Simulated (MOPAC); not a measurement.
**AlH3F− (SMILES [H][Al-]([H])([H])[F]): PM6-D3H4 (COSMO benzene)**

Aim: the energy difference between two shapes of AlH3F− at PM6-D3H4 (COSMO benzene), from 2 runs. 

The results are computed with MOPAC 23.2.5.

2 further runs of the same task are left out: 2 set aside as unsound or not needed.

### Step 1. The system as given

AlH3F−: 5 atoms, total charge -1, spin state singlet. As SMILES, `[H][Al-]([H])([H])[F]`. Geometry: a GFN2-xTB relaxation, a rough one for these elements and not checked as a minimum.

Bond lengths: Al1–F2 1.696 Å, Al1–H3 1.614 Å, Al1–H4 1.615 Å, Al1–H5 1.614 Å. Angles: F2–Al1–H3 108.1°, F2–Al1–H4 108.2°, F2–Al1–H5 108.2°, H3–Al1–H4 110.7°, H3–Al1–H5 110.8°, H4–Al1–H5 110.8°.

### Step 2. Energy and gradient at PM6-D3H4 (COSMO benzene)

Contents of mol.xyz:

```xyz
5

Al    -0.000570     0.000210    -0.037540
F      0.011440    -0.019350     1.657940
H      1.529880     0.011490    -0.550320
H     -0.774560     1.332620    -0.519830
H     -0.766190    -1.324970    -0.550240
```

Contents of run.py:

```python
from ase.calculators.mopac import MOPAC
from ase.io import read

atoms = read("mol.xyz")
mopac = MOPAC(label="job", method="PM6-D3H4", task="1SCF GRADIENTS EPS=2.27 AUX(PRECISION=6) THREADS=1", charge=-1)
atoms.calc = mopac
epot = atoms.get_potential_energy()
print("energy / eV: %.6f" % epot)
print("forces (eV/A):")
for sym, f in zip(atoms.get_chemical_symbols(), atoms.get_forces()):
    print(f"{sym:2s} {f[0]:10.5f} {f[1]:10.5f} {f[2]:10.5f}")
print("dipole (e A):", atoms.get_dipole_moment().round(4))
print("heat of formation (kcal/mol): %.4f" % (mopac.get_final_heat_of_formation() / 0.0433641153))
```

On the command line:

```console
$ export ASE_MOPAC_COMMAND="mopac PREFIX.mop > /dev/null 2>&1"
$ python run.py
```

Output:

```text
energy / eV: -3.578249
forces (eV/A):
Al   -0.01558    0.03613   -1.94725
F     0.00914   -0.01382    1.01817
H    -0.41053   -0.00721    0.31124
H     0.21067   -0.37072    0.30752
H     0.20630    0.35562    0.31032
dipole (e A): [ 0.0002 -0.0015  0.0918]
heat of formation (kcal/mol): -82.5164
```

The calculator wrote job.mop:

```
PM6-D3H4 1SCF GRADIENTS EPS=2.27 AUX(PRECISION=6) THREADS=1 DISP RELSCF=0.0001 CHARGE=-1 
Title: ASE calculation

 Al -0.00057 1 0.00021 1 -0.03754 1
 F  0.01144 1 -0.01935 1 1.65794 1
 H  1.52988 1 0.01149 1 -0.55032 1
 H  -0.77456 1 1.33262 1 -0.51983 1
 H  -0.76619 1 -1.32497 1 -0.55024 1
```

Run time: 0.52 s. Hardware: 1 thread of Arm Neoverse V2, shared host.

### Step 3. The distorted shape at the same level

Contents of mol.xyz:

```xyz
5

Al     0.049622    -0.018202    -0.149056
F      0.015180    -0.088954     1.550218
H      1.518235    -0.018278    -0.708580
H     -0.800851     1.515370    -0.428649
H     -0.706584    -1.368259    -0.576396
```

Contents of calc.py:

```python
from ase.calculators.mopac import MOPAC
from ase.io import read

atoms = read("mol.xyz")
mopac = MOPAC(label="job", method="PM6-D3H4", task="1SCF GRADIENTS EPS=2.27 AUX(PRECISION=6) THREADS=1", charge=-1)
atoms.calc = mopac
energy = atoms.get_potential_energy()
print("energy / eV: %.6f" % energy)
print("forces (eV/A):")
for sym, f in zip(atoms.get_chemical_symbols(), atoms.get_forces()):
    print(f"{sym:2s} {f[0]:10.5f} {f[1]:10.5f} {f[2]:10.5f}")
print("dipole (e A):", atoms.get_dipole_moment().round(4))
print("heat of formation (kcal/mol): %.4f" % (mopac.get_final_heat_of_formation() / 0.0433641153))
```

On the command line:

```console
$ export ASE_MOPAC_COMMAND="mopac PREFIX.mop > /dev/null 2>&1"
$ python calc.py
```

Output:

```text
energy / eV: -3.264366
forces (eV/A):
Al   -1.89549    2.00513   -1.33020
F     0.22671   -0.01673    1.03948
H     0.36643    0.16952    0.04735
H     1.35373   -2.60942    0.28232
H    -0.05138    0.45151   -0.03895
dipole (e A): [ 0.0706 -0.0689  0.0202]
heat of formation (kcal/mol): -75.2781
```

The calculator wrote job.mop:

```
PM6-D3H4 1SCF GRADIENTS EPS=2.27 AUX(PRECISION=6) THREADS=1 DISP RELSCF=0.0001 CHARGE=-1 
Title: ASE calculation

 Al 0.049622 1 -0.018202 1 -0.149056 1
 F  0.01518 1 -0.088954 1 1.550218 1
 H  1.518235 1 -0.018278 1 -0.70858 1
 H  -0.800851 1 1.51537 1 -0.428649 1
 H  -0.706584 1 -1.368259 1 -0.576396 1
```

Run time: 0.52 s. Hardware: 1 thread of Arm Neoverse V2, shared host.

### Step 4. Summary of results

At PM6-D3H4 (COSMO benzene):

```
                                                  quantity           value
                                 first shape: total energy    -20.74766 Eh
                                  first shape: HOMO energy        -7.74 eV
                                  first shape: LUMO energy         6.67 eV
                                first shape: HOMO–LUMO gap        14.41 eV
                            first shape: dispersion energy    -1.36 kJ/mol
    first shape: heat of formation at this unrelaxed shape  -82.5 kcal/mol
                     first shape: largest force on an atom      1.948 eV/Å
                             distorted shape: total energy    -20.73605 Eh
                              distorted shape: HOMO energy        -7.22 eV
                              distorted shape: LUMO energy         6.73 eV
                            distorted shape: HOMO–LUMO gap        13.95 eV
                        distorted shape: dispersion energy    -1.43 kJ/mol
distorted shape: heat of formation at this unrelaxed shape  -75.3 kcal/mol
                 distorted shape: largest force on an atom      3.063 eV/Å
                    energy change with the atoms displaced        0.314 eV
```

In words: With the atoms displaced the energy rises by 0.31 eV (30.3 kJ/mol). The first shape isn't relaxed at this level, so the change isn't measured from a minimum. The largest force (first shape) is 1.95 eV/Å: the shape isn't a stationary point for this species at this level.
